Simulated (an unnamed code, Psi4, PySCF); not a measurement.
Species: acetone, C3H6O, charge 0, multiplicity 1. SMILES: CC(C)=O
Coordinates optimised at B3LYP-D3(BJ)/def2-TZVP (unnamed code):
```xyz
10

O      0.0064     0.0008     1.3943
C      0.0009     0.0001     0.1856
C     -0.0052     1.2854    -0.6124
C     -0.0004    -1.2861    -0.6109
H      0.0027     2.1413     0.0581
H     -0.0022    -2.1412     0.0607
H     -0.8899     1.3263    -1.2530
H      0.8653     1.3241    -1.2721
H      0.8783    -1.3278    -1.2596
H     -0.8769    -1.3256    -1.2626
```
Charge 0, spin multiplicity 1.

Quantity: enthalpy of formation at 298 K, in kcal/mol. Terms: open shells spin-unrestricted; non-relativistic; frozen cores in correlated levels; 6-311+G** with 5d; 6-31G* and kin with 6d, 5d where marked; no spin-orbit coupling; no dispersion term unless named. Basis-set limits of correlation are two-point, X^-3; Hartree-Fock from the larger set. [CCSD(T)-MP2]/basis is that difference in the basis named. First-principles rows: single points at B3LYP-D3(BJ) geometries (unnamed code), with unscaled harmonic terms from B3LYP/6-31G* at its own minima, enthalpies of formation by atomisation with measured atoms.

Measured values: Active Thermochemical Tables 1.112 (ions: stationary electron), as tabulated in the package chemicals; they hold spin-orbit and core effects, anharmonicity. 

Value to compare with, the measured value: -51.6 kcal/mol.

| level | program | enthalpy of formation at 298 K (kcal/mol) | error |
|---|---|---|---|
| HF/STO-3G | unnamed code | 89.7 | 141.3 |
| SVWN5/6-31G* | unnamed code | -196.6 | -145.0 |
| PBE/3-21G | unnamed code | -60.6 | -9.0 |
| BP86/def2-SVP | PySCF | -86.3 | -34.7 |
| B3LYP/6-31G* | unnamed code | -47.8 | 3.8 |
| B3LYP/6-31+G* | unnamed code | -40.5 | 11.1 |
| B3LYP/6-31G** | unnamed code | -53.1 | -1.5 |
| M06-2X/6-311+G** | PySCF | -44.0 | 7.6 |
| wB97X-D/6-311+G** | Psi4 | -44.7 | 6.9 |
| MP2/6-31G* | unnamed code | 14.6 | 66.2 |
| PBE/def2-TZVPD | unnamed code | -71.5 | -19.9 |
| r2SCAN-D4/def2-TZVPD | unnamed code + dftd4 | -53.0 | -1.4 |
| B3LYP/def2-TZVPD | unnamed code | -45.6 | 6.0 |
| RI-MP2/CBS(cc-pVTZ,cc-pVQZ)+[CCSD(T)-MP2]/cc-pVTZ | unnamed code | -50.4 | 1.2 |

Among the 10 habitual levels, SVWN5/6-31G* lies farthest from the measured value (-145.0 kcal/mol) and B3LYP/6-31G** nearest (-1.5); 6 of 10 lie above it, and their mean absolute error is 42.7 kcal/mol, the median 10.1. One case shows no general order.

The levels are drawn from those run, B3LYP/6-31G* more often than the rest, none by its result; runs whose electronic state is in doubt are left out.
